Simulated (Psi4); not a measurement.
H3Si (SMILES [SiH3-]), charge -1, singlet, at the geometry of the source list (a gas-phase anion, which may not be bound at this level). Base run: Psi4 with HF/aug-cc-pVDZ.

Input for Psi4:
```
memory 2 GB

molecule mol {
-1 1
  Si    0.214034    0.214034    0.214034
  H    -0.642101   -0.642101    1.070169
  H    -0.642101    1.070169   -0.642101
  H     1.070169   -0.642101   -0.642101
}

set basis aug-cc-pvdz
set reference rhf

energy('scf')
print_variables()
```

The base run was repeated with changes; each row names its change, and settings that it needs were set with it.

```tsv
change	ΔE vs base (mEh)	SCF cycles	basis functions
base	0.000	8	54
soscf = true	0.000	5	54
basis_guess = true	0.000	8	54
puream = false	-0.121	8	56
diis_max_vecs = 15	0.000	8	54
df_basis_scf = cc-pvtz-jkfit	-0.194	8	54
d_convergence = 1e-4	0.000	7	54
e_convergence = 1e-10	0.000	11	54
d_convergence = 1e-8	0.000	11	54
damping_percentage = 20	0.000	17	54
scf_type = direct	-0.017	10	54
guess = gwh	0.000	10	54
basis_guess = sto-3g	0.000	8	54
```

A gas-phase anion may not be bound at this level; its values then depend on the basis.
